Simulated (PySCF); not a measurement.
**Partners of ethylene**

Gas-phase complexes of ethylene, each in one structure from a short search with a few starts, optimised by PBE0-D3(BJ)/def2-SVPD or PBE0-D3(BJ)/def2-TZVPD; other ways of binding may lie lower. Energies in kcal/mol, wB97M-D3(BJ)/def2-TZVPD, counterpoise-corrected (PySCF): interaction is complex less parts frozen as they stand in it, binding adds what it costs to deform them. Contacts are written partner···ethylene; electrostatic, Pauli and orbital are terms of the uncorrected same energy, whose rest is dispersion or correlation.

Frequency runs check only 2 of the 5 structures; an imaginary mode is left, so that the point isn't a minimum, in the complex with hydrogen selenide (27i cm⁻¹). 2 further partners within 0.25 kcal/mol of a listed one are not ranked.

Q: Order these partners of ethylene by binding energy, strongest first: hydrogen chloride, BeF2, hydrogen selenide, phosphonium, methane.

A: BeF2 (-8.9), phosphonium (-7.6), hydrogen chloride (-3.2), hydrogen selenide (-1.5), methane (-0.5).
```
          partner  contact  distance (Å)  binding  interaction  electrostatic  Pauli  orbital
             BeF2   Be···C          2.29     -8.9        -15.1          -20.9   24.2    -17.3
      phosphonium    H···C          2.23     -7.6         -8.9           -9.1   12.4    -10.7
hydrogen chloride    H···C          2.37     -3.2         -3.3           -5.2    6.6     -3.6
hydrogen selenide   Se···C          3.49     -1.5         -1.5           -2.0    2.3     -0.7
          methane    H···C          2.95     -0.5         -0.5           -0.5    0.7     -0.2
```

Cost: 9 timed runs behind this (inputs of 8 to 12 atoms) took 23 s to 5.7 min of wall time each (median 44 s), on one thread of various Arm Neoverse and Intel Xeon processors. The hosts were shared with other jobs, which can slow a run.
